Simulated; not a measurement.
Basis-set extrapolation for `FC1(Cl)CO1` (PBE0-D4/def2-TZVP geometry, frozen core, the Gaussian-basis code of the program). Multiplicity 1, RHF reference.

|  | def2-TZVPP | def2-QZVPP |
| --- | --- | --- |
| HF | -710.762900 | -710.786703 |
| MP2 correlation | -0.992113 | -1.075387 |
| CCSD(T) correlation | -1.056704 | not run |

Energies in hartree. Use E(X) = E(∞) + A·exp(−7.88·√X) for Hartree–Fock and E(X) = E(∞) + B·X^(−2.97) for correlation, with X = 3 and 4, and add CCSD(T) minus MP2 of the smaller set to the MP2 limit.

**Question.** What is the CCSD(T) energy at the basis-set limit?

**Answer.** HF limit: -710.786703 + (-0.023803) × 0.13774 = -710.78998. MP2 limit: -1.075387 + (-0.083274) × 0.74074 = -1.13707. Higher-order term: -1.056704 − (-0.992113) = -0.06459. Total: -711.99164 hartree, 451.7 kJ/mol below CCSD(T)/def2-TZVPP.

Wall times of runs on this molecule (7 atoms): PBE0-D4/def2-TZVPP single point, 3.1 s; PBE0-D4/def2-TZVP vibrational analysis, 2 min. They ran on 2 threads of Arm Neoverse V1. The hosts were shared, so the times are rough. The program was a development build.
